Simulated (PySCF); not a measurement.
## Partial charges of 2-chlorothiazole

2-chlorothiazole, C₃H₂ClNS.
Bonds: Cl1–C2, C2–N3 (aromatic), N3–C4 (aromatic), C4–C5 (aromatic), C5–S6 (aromatic), C2–S6 (aromatic). Hydrogens: H7 on C4; H8 on C5.

Density: PBE0/pcSseg-1 (PySCF); schemes: Mulliken, IAO, Hirshfeld and ESP-fitted. Isolated species at its GFN2-xTB geometry, gas phase.

Q: Give the atomic charges in each scheme.

A: In e:

```tsv
atom	environment	Mulliken	IAO	Hirshfeld	ESP-fitted
Cl1	aryl chlorine	-0.016	+0.044	-0.002	-0.028
C2	aromatic C–Cl carbon	+0.007	-0.044	+0.046	+0.205
N3	pyridine-type nitrogen	-0.354	-0.275	-0.179	-0.404
C4	aromatic CH next to a ring nitrogen	+0.164	-0.061	-0.015	+0.156
C5	aromatic CH next to a ring sulfur	-0.341	-0.341	-0.086	-0.330
S6	thiophene-type sulfur	+0.291	+0.316	+0.108	+0.068
H7	aromatic hydrogen	+0.110	+0.176	+0.065	+0.111
H8	aromatic hydrogen	+0.138	+0.184	+0.062	+0.222
```

Mean size of the charges over all atoms: ESP-fitted 0.190 e, IAO 0.180 e, Mulliken 0.178 e, Hirshfeld 0.070 e. Each set sums to the total charge, 0, to within 0.001 e. The ESP scheme is a least-squares fit of atom-centred charges to the potential on four shells outside the van der Waals surface, with the total charge fixed.

Lowest charge. The schemes don't all agree: Mulliken N3 (-0.354); IAO C5 (-0.341); Hirshfeld N3 (-0.179); ESP-fitted N3 (-0.404).

Highest charge. The schemes don't all agree: Mulliken S6 (+0.291); IAO S6 (+0.316); Hirshfeld S6 (+0.108); ESP-fitted H8 (+0.222).

Q: Sum the charges by element, for elements with more than one atom.

A: 
| element | atoms | Mulliken | IAO | Hirshfeld | ESP-fitted |
| --- | --- | --- | --- | --- | --- |
| C | 3 | -0.170 | -0.446 | -0.054 | +0.031 |
| H | 2 | +0.248 | +0.361 | +0.127 | +0.332 |

Q: How closely do the schemes follow one another over all atoms?

A: Correlation coefficient and root-mean-square difference: Mulliken with IAO 0.91, 0.094 e; IAO with Hirshfeld 0.90, 0.140 e; Mulliken with Hirshfeld 0.90, 0.146 e; Mulliken with ESP-fitted 0.87, 0.111 e; Hirshfeld with ESP-fitted 0.86, 0.156 e; IAO with ESP-fitted 0.74, 0.158 e.

Cost: the PBE0/pcSseg-1 NMR shielding run behind this (8 atoms in its input) took 9.4 s on one thread (processor not recorded).
